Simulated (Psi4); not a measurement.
**B3LYP/3-21G (sweep point 2) run of CH2F2 (difluoromethane)**

What is the vertical ionisation energy of CH2F2 (difluoromethane) at B3LYP/3-21G (sweep point 2)? 

The calculation is run with Psi4 1.11.

### Step 1. The system as given

CH2F2: 5 atoms, total charge 0, spin state singlet. SMILES: `FCF`. The shape is that of a PBE0-D4/def2-TZVP optimisation.

Bond lengths: F1–C2 1.351 Å, C2–F3 1.351 Å, C2–H4 1.093 Å, C2–H5 1.094 Å. Angles: F1–C2–F3 108.6°, F1–C2–H4 108.8°, F1–C2–H5 108.8°, F3–C2–H4 108.8°, F3–C2–H5 108.8°, H4–C2–H5 113.0°.

### Step 2. A single-point energy at B3LYP/3-21G (sweep point 2)

job.inp reads:

```
memory 1.6 GB

molecule {
  0 1
  F     -2.02824305     0.36131564     1.31959575
  C      0.01908623    -0.03193637    -0.15552446
  F      2.06074634    -0.33863892     1.34775267
  H     -0.26966392    -1.76292550    -1.24627438
  H      0.31237173     1.63310132    -1.34378425
  units bohr
  symmetry c1
}

set basis 3-21G
set puream true
set scf_type pk
set dft_radial_points 99
set dft_spherical_points 590

e_tot, wfn = energy('b3lyp', return_wfn=True)
print_variables()
```

Launch:

```
$ psi4 job.inp job.out -n 1
```

job.out (excerpt; [...] marks lines left out):

```text
[...]
  Running in c1 symmetry.
[...]
  Nuclear repulsion =   77.468210557766199
[...]
  Multiplicity = 1
[...]
  Nalpha       = 13
  Nbeta        = 13
[...]
    Number of basis functions: 31
[...]
   @RKS iter   1:  -237.64020162565410   -3.03963e-01   9.90433e-03 DIIS/ADIIS
[...]
   @RKS iter   7:  -237.66872219871277   -1.20880e-09   4.32837e-08 DIIS
[...]
    Orbital Energies [Eh]
    ---------------------
    Doubly Occupied:
       1A    -24.554212     2A    -24.553392     3A    -10.277146
       4A     -1.243039     5A     -1.179233     6A     -0.691055
       7A     -0.545762     8A     -0.527619     9A     -0.512122
      10A     -0.386114    11A     -0.380286    12A     -0.370161
      13A     -0.322272
[...]
  @RKS Final Energy:  -237.66872219871277
   => Energetics <=
    Nuclear Repulsion Energy =             77.4682105577661986
    One-Electron Energy =                -483.4985831585100868
    Two-Electron Energy =                 190.2393249997115277
    DFT Exchange-Correlation Energy =     -21.8776745976804250
    Empirical Dispersion Energy =           0.0000000000000000
    VV10 Nonlocal Energy =                  0.0000000000000000
    Total Energy =                       -237.6687221987127714
[...]
 Multipole Moments:
 ------------------------------------------------------------------------------------
     Multipole            Electronic (a.u.)      Nuclear  (a.u.)        Total (a.u.)
 ------------------------------------------------------------------------------------
 L = 1.  Multiply by 2.5417464519 to convert [e a0] to [Debye]
 Dipole X            :         -0.0037302            0.0050676            0.0013374
 Dipole Y            :          0.0549563           -0.0757344           -0.0207781
 Dipole Z            :          1.8973231           -2.6109082           -0.7135851
 Magnitude           :                                                    0.7138888
[...]
```

Wall time 3.6 s (1 thread of Intel Xeon 6975P-C (Granite Rapids), shared host); peak memory 0.43 GiB.

### Step 3. The doublet cation

input.inp reads:

```
memory 1600 MB

molecule system {
  1 2
  F     -2.02824305     0.36131564     1.31959575
  C      0.01908623    -0.03193637    -0.15552446
  F      2.06074634    -0.33863892     1.34775267
  H     -0.26966392    -1.76292550    -1.24627438
  H      0.31237173     1.63310132    -1.34378425
  units au
  symmetry c1
}

set basis 3-21G
set reference uks
set puream true
set scf_type pk
set dft_radial_points 99
set dft_spherical_points 590
set maxiter 150

e, wfn = energy("b3lyp", return_wfn=True)
```

Launch:

```
$ psi4 -i input.inp -o input.out -n 1
```

input.out (excerpt; [...] marks lines left out):

```text
[...]
  Running in c1 symmetry.
[...]
  Nuclear repulsion =   77.468210557766199
[...]
  Multiplicity = 2
[...]
  Nalpha       = 13
  Nbeta        = 12
[...]
    Number of basis functions: 31
[...]
   @UKS iter   1:  -237.20473826348692    1.31500e-01   4.13559e-03 ADIIS/DIIS
[...]
   @UKS iter   9:  -237.21459413235692   -2.60081e-09   6.46560e-08 DIIS
[...]
   @S^2 Observed:                7.522346954E-01
[...]
    Orbital Energies [Eh]
    ---------------------
    Alpha Occupied:
       1A    -24.969117     2A    -24.968294     3A    -10.643660
       4A     -1.628435     5A     -1.566475     6A     -1.055608
       7A     -0.922533     8A     -0.890026     9A     -0.877631
      10A     -0.786757    11A     -0.749136    12A     -0.741023
      13A     -0.710920
    Alpha Virtual:
      14A     -0.195443    15A     -0.178900    16A     -0.143561
      17A     -0.133503    18A      0.318819    19A      0.338484
      20A      0.431594    21A      0.561665    22A      0.636180
      23A      1.089149    24A      1.449083    25A      1.478795
[...]
  @UKS Final Energy:  -237.21459413235692
   => Energetics <=
    Nuclear Repulsion Energy =             77.4682105577661986
    One-Electron Energy =                -473.9285879638259757
    Two-Electron Energy =                 180.7053775353006131
    DFT Exchange-Correlation Energy =     -21.4595942615977862
    Empirical Dispersion Energy =           0.0000000000000000
    VV10 Nonlocal Energy =                  0.0000000000000000
    Total Energy =                       -237.2145941323569218
[...]
 Multipole Moments:
 ------------------------------------------------------------------------------------
     Multipole            Electronic (a.u.)      Nuclear  (a.u.)        Total (a.u.)
 ------------------------------------------------------------------------------------
 L = 1.  Multiply by 2.5417464519 to convert [e a0] to [Debye]
 Dipole X            :         -0.0022208            0.0050676            0.0028469
 Dipole Y            :          0.0334781           -0.0757344           -0.0422563
 Dipole Z            :          1.1526618           -2.6109082           -1.4582464
 Magnitude           :                                                    1.4588613
[...]
```

Run time: 5.4 s. Hardware: 1 thread of Intel Xeon 6975P-C (Granite Rapids), shared host; peak memory 0.43 GiB.

### Step 4. Results

At B3LYP/3-21G (sweep point 2):

| quantity | value |
| --- | --- |
| singlet CH2F2: total energy | -237.66872 Eh |
| singlet CH2F2: dipole moment | 1.81 D |
| singlet CH2F2: HOMO energy | -8.77 eV |
| singlet CH2F2: LUMO energy | 3.42 eV |
| singlet CH2F2: HOMO–LUMO gap | 12.19 eV |
| doublet cation: total energy | -237.21459 Eh |
| doublet cation: HOMO energy (highest over α and β) | -19.26 eV |
| doublet cation: LUMO energy (lowest over α and β) | -15.96 eV |
| doublet cation: ⟨S²⟩ | 0.752 |
| vertical ionisation energy (to the doublet cation) | 12.357 eV |

**Reading.** Removing an electron at fixed nuclei costs 12.36 eV (285 kcal/mol). The negative HOMO energy of the first species, 8.77 eV, lies 3.59 eV below that difference.
